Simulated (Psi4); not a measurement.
# C3H4F2 (SMILES F/C=C\CF) at DLPNO-MP2/cc-pVDZ (density fitting, density fitting for correlation, pno convergence very_tight, sweep point 4)

Aim: the energy change on altering one bond length of C3H4F2 at DLPNO-MP2/cc-pVDZ (density fitting, density fitting for correlation, pno convergence very_tight, sweep point 4), from 2 runs. 

The calculation is run with Psi4 1.11.

### 1 The structure to begin with

The species is C3H4F2 (9 atoms), meant as a singlet with charge 0. SMILES: `F/C=C\CF`. The coordinates come from a PBE0-D4/def2-TZVP relaxation. This is one conformer, not always the lowest.

Bond lengths: F1–C2 1.336 Å, C2–C3 1.320 Å, C3–C4 1.485 Å, C4–F5 1.387 Å, C2–H6 1.084 Å, C3–H7 1.084 Å, C4–H8 1.095 Å, C4–H9 1.091 Å. Some angles: F1–C2–C3 122.6°, C2–C3–C4 124.9°, C3–C4–F5 109.9°, F1–C2–H6 112.2°, C3–C2–H6 125.2°, C2–C3–H7 117.2°, C4–C3–H7 117.9°, C3–C4–H8 111.0°, C3–C4–H9 111.5°, F5–C4–H8 107.0°.

### 2 A single-point energy at DLPNO-MP2/cc-pVDZ (density fitting, density fitting for correlation, pno convergence very_tight, sweep point 4)

File input.dat:

```
memory 1600 mb

molecule geom {
  0 1
  F     -3.34727188     1.31562733    -1.44412870
  C     -1.43014473    -0.15835905    -2.17091737
  C      0.51003708    -0.67160866    -0.68842723
  C      0.83053463     0.29328549     1.92638681
  F      3.13052030     1.53332378     2.14238251
  H     -1.67977755    -0.86681737    -4.07595028
  H      1.96985051    -1.89218277    -1.44677432
  H      0.84999881    -1.25988041     3.29322572
  H     -0.66631743     1.61911734     2.43188855
  units au
  symmetry c1
}

set basis cc-pVDZ
set puream true
set scf_type df
set num_frozen_docc 5
set pno_convergence very_tight

energy('dlpno-mp2')
print_variables()
```

Started as:

```bash
$ psi4 input.dat output.dat -n 1
```

output.dat:

```text
[...]
  Running in c1 symmetry.
[...]
  Nuclear repulsion =  168.442552202306160
[...]
  Multiplicity = 1
[...]
  Nalpha       = 20
  Nbeta        = 20
[...]
    Number of basis functions: 90
[...]
   @DF-RHF iter   1:  -314.71139034549367   -7.44826e-01   4.10600e-03 DIIS/ADIIS
[...]
    Orbital Energies [Eh]
    ---------------------
    Doubly Occupied:
       1A    -26.320294     2A    -26.273512     3A    -11.340909
       4A    -11.321809     5A    -11.250623     6A     -1.640406
       7A     -1.585349     8A     -1.093153     9A     -0.952922
      10A     -0.822758    11A     -0.754364    12A     -0.715835
      13A     -0.701809    14A     -0.690037    15A     -0.669453
      16A     -0.624942    17A     -0.590397    18A     -0.525937
      19A     -0.518620    20A     -0.388217
[...]
  @DF-RHF Final Energy:  -314.78811136466646
   => Energetics <=
    Nuclear Repulsion Energy =            168.4425522023061603
    One-Electron Energy =                -768.8986399072160793
    Two-Electron Energy =                 285.6679763402434560
    Total Energy =                       -314.7881113646664630
[...]
 Multipole Moments:
 ------------------------------------------------------------------------------------
     Multipole            Electronic (a.u.)      Nuclear  (a.u.)        Total (a.u.)
 ------------------------------------------------------------------------------------
 L = 1.  Multiply by 2.5417464519 to convert [e a0] to [Debye]
 Dipole X            :         -0.6891649            0.4028085           -0.2863564
 Dipole Y            :          2.4398133           -3.1846751           -0.7448618
 Dipole Z            :         -0.0553594           -0.2769026           -0.3322620
 Magnitude           :                                                    0.8644172
[...]
  @LMP2 iter   5:  -0.767862962923 -2.853e-07  6.997e-07
[...]
```

Run time: 4.5 s. Hardware: 1 thread of Intel Xeon Platinum 8488C (Sapphire Rapids), shared host; peak memory 0.43 GiB.

### 3 The distorted shape, same level

File calc.dat:

```
memory 1.6 GB

molecule {
  F     -4.51506783     2.29204126    -0.83747938
  C     -2.59794067     0.81805488    -1.56426804
  C     -0.65775886     0.30480526    -0.08177790
  C     -0.33726131     1.26969942     2.53303614
  F      1.96272436     2.50973771     2.74903184
  H     -2.84757350     0.10959656    -3.46930095
  H      1.96985051    -1.89218277    -1.44677432
  H     -0.31779713    -0.28346648     3.89987505
  H     -1.83411337     2.59553127     3.03853788
  units bohr
  symmetry c1
}

set {
  reference       rhf
  puream          true
  scf_type        df
  num_frozen_docc 5
  pno_convergence very_tight
}

result, w = energy('dlpno-mp2/cc-pVDZ', return_wfn=True)
```

Started as:

```bash
$ psi4 calc.dat calc.out -n 1
```

calc.out:

```text
[...]
  Running in c1 symmetry.
[...]
  Nuclear repulsion =  165.679718073180766
[...]
  Multiplicity = 1
[...]
  Nalpha       = 20
  Nbeta        = 20
[...]
    Number of basis functions: 90
[...]
   @DF-RHF iter   1:  -314.53354704803803   -9.05260e-01   4.12874e-03 DIIS/ADIIS
[...]
    Orbital Energies [Eh]
    ---------------------
    Doubly Occupied:
       1A    -26.333204     2A    -26.278089     3A    -11.354241
       4A    -11.336730     5A    -11.313303     6A     -1.652097
       7A     -1.589602     8A     -1.093986     9A     -0.963620
      10A     -0.816970    11A     -0.746752    12A     -0.721191
      13A     -0.712056    14A     -0.697423    15A     -0.677004
      16A     -0.613889    17A     -0.556342    18A     -0.535536
      19A     -0.416911    20A     -0.399285
[...]
  @DF-RHF Final Energy:  -314.63409503227507
   => Energetics <=
    Nuclear Repulsion Energy =            165.6797180731807657
    One-Electron Energy =                -763.0111650687554175
    Two-Electron Energy =                 282.6973519632995817
    Total Energy =                       -314.6340950322750700
[...]
 Multipole Moments:
 ------------------------------------------------------------------------------------
     Multipole            Electronic (a.u.)      Nuclear  (a.u.)        Total (a.u.)
 ------------------------------------------------------------------------------------
 L = 1.  Multiply by 2.5417464519 to convert [e a0] to [Debye]
 Dipole X            :         -1.4646421            0.9672659           -0.4973761
 Dipole Y            :          3.0974231           -3.6566275           -0.5592044
 Dipole Z            :          0.3674372           -0.5701282           -0.2026910
 Magnitude           :                                                    0.7753556
[...]
  @LMP2 iter   5:  -0.785816786030 -3.360e-07  8.549e-07
[...]
```

Run time: 4.5 s. Hardware: 1 thread of Intel Xeon Platinum 8488C (Sapphire Rapids), shared host; peak memory 0.43 GiB.

### 4 Summary of results

Level: DLPNO-MP2/cc-pVDZ (density fitting, density fitting for correlation, pno convergence very_tight, sweep point 4), 5 core orbitals frozen.

```
                                                         quantity          value
                                        first shape: total energy  -315.55597 Eh
                 first shape: HOMO energy (Hartree–Fock orbitals)      -10.56 eV
                 first shape: LUMO energy (Hartree–Fock orbitals)        4.31 eV
               first shape: HOMO–LUMO gap (Hartree–Fock orbitals)       14.87 eV
         first shape: correlation energy (5 core orbitals frozen)     -767.9 mEh
                                    distorted shape: total energy  -315.41991 Eh
             distorted shape: HOMO energy (Hartree–Fock orbitals)      -10.87 eV
             distorted shape: LUMO energy (Hartree–Fock orbitals)        1.27 eV
           distorted shape: HOMO–LUMO gap (Hartree–Fock orbitals)       12.13 eV
     distorted shape: correlation energy (5 core orbitals frozen)     -785.8 mEh
energy change with the C3–H7 bond stretched from 1.084 to 1.951 Å       3.702 eV
```

With the C3–H7 bond stretched from 1.084 to 1.951 Å the energy rises by 3.70 eV (357 kJ/mol). The first shape isn't relaxed at this level, so the change isn't measured from a minimum. A restricted reference can't describe the breaking bond well at this length.
